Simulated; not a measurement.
**Worked example: the step energy**

An elementary step of CH$_{6}$N$_{2}$O, singlet (CH₄N₂ ([NH][CH][NH2]) + H₂O → CH₄N₂ ([NH][CH][NH2]) + H₂O; H–N, H–O broken or loosened, H–O, N–H formed or tightened). “Start” and “end” are the PBE0-D4/def2-TZVP structures reached by relaxing down either side of its saddle point, with the molecules still in contact.

Basis: def2-TZVPP and def2-QZVPP; cores frozen in the correlated methods.

Energies in eV:

| quantity | end | start |
| --- | --- | --- |
| Hartree–Fock, triple zeta (X = 3) | -6128.55561 | -6128.55561 |
| Hartree–Fock, quadruple zeta (X = 4) | -6128.85663 | -6128.85663 |
| MP2 correlation, X = 3 | -23.08472 | -23.08473 |
| MP2 correlation, X = 4 | -24.77421 | -24.77421 |
| CCSD(T) correlation, X = 3 | -24.60611 | -24.60611 |

Q: Work out the step energy at the basis limit: extrapolate Hartree–Fock as E(X) = E∞ + A exp(−7.88 √X) and the MP2 correlation as E(X) = E∞ + B X^−2.97 (the exponents that Neese and Valeev fitted for def2-TZVPP and QZVPP), then add CCSD(T) − MP2 in triple zeta.

A: Each step is linear, so take the differences first (end − start): Hartree–Fock 0.00000 (X = 3) and 0.00000 (X = 4); MP2 correlation 0.00001 and 0.00000; CCSD(T) correlation 0.00000.
Two points give E∞ = E(4) + w [E(4) − E(3)], with w = 1/(exp(7.88 (2 − √3)) − 1) = 0.1377 for Hartree–Fock and w = 1/((4/3)^2.97 − 1) = 0.7407 for the correlation.
Hartree–Fock: 0.00000 + 0.1377 × 0.00000 = 0.0000 eV.
MP2 correlation: 0.00000 + 0.7407 × (-0.00001) = 0.0000 eV.
CCSD(T) − MP2: 0.00000 − 0.00001 = 0.0000 eV.
Sum: 0.0000 + 0.0000 + 0.0000 = 0.0000 eV, or 0.00 kcal/mol. Plain CCSD(T) in triple zeta gives 0.0000 eV, so the larger basis shifts the result by 0.0000 eV.

The T1 diagnostic stays at or below 0.016.

Labels in which every atom is bracketed show which atoms are joined, not bond orders.

For scale, one of the runs: CCSD(T)/def2-TZVPP, 208 basis functions, launched by `dft run in.yaml --threads 4 --pin off --events-out ev --progress --plain --max-ram 9574MiB`. The run took 15 s on 4 CPU threads of an AMD EPYC 9R45 (shared host), with 3.1 GiB of host memory at its peak.
